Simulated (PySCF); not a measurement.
Species: C5H7F.
Atom-mapped SMILES: `[F:1][C@@H:2]1[CH2:3][C@@H:4]2[CH2:5][C@H:6]12` (hydrogens: H7 on C2; H8, H9 on C3; H10 on C4; H11, H12 on C5; H13 on C6)

The closed-shell ground state was solved at several levels (PySCF, density fitting, gas phase, non-relativistic). Geometry: PBE0-D3(BJ)/def2-SVP; no solvent, vibrations or thermal averaging.

```
              level  basis functions  total energy (Eh)  HOMO (eV)  LUMO (eV)  gap (eV)  dipole (D)
     B3LYP/pcSseg-1              137          -294.4933      -7.63       1.01      8.64        1.99
      OPBE/pcSseg-1              137          -294.3711      -6.51       0.59      7.10        1.84
 PBE0/6-311+G(2d,p)              204          -294.2831      -7.83       0.28      8.11        2.07
      PBE0/pcSseg-1              137          -294.1642      -7.85       1.33      9.18        2.00
BHandHLYP/def2-SVPD              179          -294.1581      -9.06       1.27     10.33        2.19
  mPW1PW91/pcSseg-1              137          -294.4266      -7.88       1.32      9.20        2.01
     B97-2/pcSseg-1              137          -294.3955      -7.59       1.33      8.92        2.00
     PBE0/def2-SVPD              179          -294.0024      -7.88       0.79      8.67        2.08
```

**Question.** What might LC-wPBE/def2-SVPD (179 basis functions) give for the same quantities?

**Answer.** Total energy -294.1609 Eh, HOMO -10.63 eV, LUMO 2.49 eV, gap 13.12 eV, dipole 2.13 D.

**Question.** Over all these levels, which gives the widest orbital gap and which the narrowest?

**Answer.** LC-wPBE/def2-SVPD (range-separated hybrid) has the widest, 13.12 eV, and OPBE/pcSseg-1 (GGA) the narrowest, 7.10 eV. Functional and basis both differ between the two, so the spread mixes both effects.

**Question.** How much does the basis alone move the frontier levels among the 3 PBE0 rows?

**Answer.** The HOMO by 0.05 eV and the LUMO by 1.05 eV. By rising basis size (HOMO, LUMO in eV): pcSseg-1 -7.85, 1.33; def2-SVPD -7.88, 0.79; 6-311+G(2d,p) -7.83, 0.28.

**Question.** In the pcSseg-1 basis, how does the gap go with the fixed share of exact exchange?

**Answer.** OPBE (0 %) 7.10 eV; B3LYP (20 %) 8.64 eV; B97-2 (21 %) 8.92 eV; PBE0 (25 %) 9.18 eV; mPW1PW91 (25 %) 9.20 eV. Each rise in the share widens the gap here.

**Question.** How far do the dipole and the HOMO energy spread over the levels?

**Answer.** The dipole runs from 1.84 to 2.19 D (mean 2.03 D) and the HOMO from -10.63 to -6.51 eV.

Timing: 9 timed runs behind this (inputs of 13 atoms) took 7.9 s to 3.9 min of wall time each (median 16 s), on one thread of various Arm Neoverse processors. Of these: PBE0/pcSseg-1 NMR shielding, 7.9 s; mPW1PW91/pcSseg-1 NMR shielding, 8 s; B3LYP/pcSseg-1 NMR shielding, 9.5 s; PBE0/6-311+G(2d,p) NMR shielding, 16 s; TDDFT BHandHLYP/def2-SVPD, 2.1 min; TDDFT PBE0/def2-SVPD, 3.9 min. This isn't a like-for-like benchmark. The hosts were shared with other jobs, which can slow a run.
